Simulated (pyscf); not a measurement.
**Concerted two-bond exchange: H₂Ge=BiH + H₂ -> :HGe–BiH₂ [singlet] + H₂**

Gas phase, singlet surface, charge 0. Bonds broken: H2–H3, Ge5–H7. Bonds formed: Bi1–H3, H2–H7. PySCF, gas phase, ωB97X-D3(BJ)/def2-SVP geometries.

Transition state (Å):

```xyz
7

Bi     0.9465    -0.3738    -0.9969
H     -0.6237     0.5209     0.1491
H      0.1853     1.0183     0.1806
H      0.3518     0.6468    -2.3394
Ge    -1.6008    -1.4499    -0.4369
H     -0.9163    -1.8598     0.9478
H     -1.9108     0.0362     0.1989
```

One imaginary mode, 906i cm⁻¹; descent along it reached the two sides named.

```tsv
bond	change	reactant side (Å)	saddle	product side
H2–H3	breaks	0.760	0.950	2.6
Ge5–H7	breaks	1.535	1.646	2.127
Bi1–H3	forms	3.7	1.976	1.785
H2–H7	forms	6.5	1.376	0.782
```

The separated product, on which the reaction energies and reverse barriers rest, is a hydrogen-bridged minimum: one H of the BiH₂ group leans over to Ge. At the product end of the descent both of these H atoms are still terminal on Bi.

Electronic energies relative to the separated reactants (kJ/mol):

```tsv
level	barrier	reaction energy	reverse barrier
ωB97X-D3(BJ)/def2-TZVP	157.1	+56.2	100.9
PBE/def2-TZVP	129.0	+56.8	72.2
r²SCAN/def2-TZVP	142.9	+66.8	76.1
B3LYP-D3(BJ)/def2-TZVP	143.2	+55.7	87.5
PBE0-D3(BJ)/def2-TZVP	137.4	+60.7	76.7
M06-2X/def2-TZVP	145.3	+46.7	98.6
ωB97M-D3(BJ)/def2-TZVP	140.9	+47.6	93.4
HF/def2-TZVP	205.6	+68.9	136.7
```

With ωB97M-D3(BJ)/def2-TZVP energies and thermal terms (ideal gas, 1 atm, RRHO with modes under 100 cm⁻¹ raised to 100, one conformer, R ln 2 for chiral ones without a mode under 150 cm⁻¹), in kJ/mol:

```json
[
 {"T (K)": "298", "ΔH‡": "137.7", "ΔG‡": "171.1", "ΔH": "+43.9", "ΔG": "+42.5"},
 {"T (K)": "600", "ΔH‡": "133.9", "ΔG‡": "206.8", "ΔH": "+43.5", "ΔG": "+41.4"},
 {"T (K)": "900", "ΔH‡": "133.9", "ΔG‡": "243.4", "ΔH": "+44.0", "ΔG": "+40.3"},
 {"T (K)": "1200", "ΔH‡": "135.4", "ΔG‡": "279.7", "ΔH": "+44.5", "ΔG": "+38.9"}
]
```

At the saddle there is also a short Bi–H contact that neither side keeps. This saddle turned up in a search for another step; its sides and bond changes are read from the two ends of the descent. One saddle was located; it need not be the lowest between these sides. Elements up to Kr have no core potential and no relativistic terms here. Elements past Kr carry the def2 core potentials, without spin-orbit coupling.
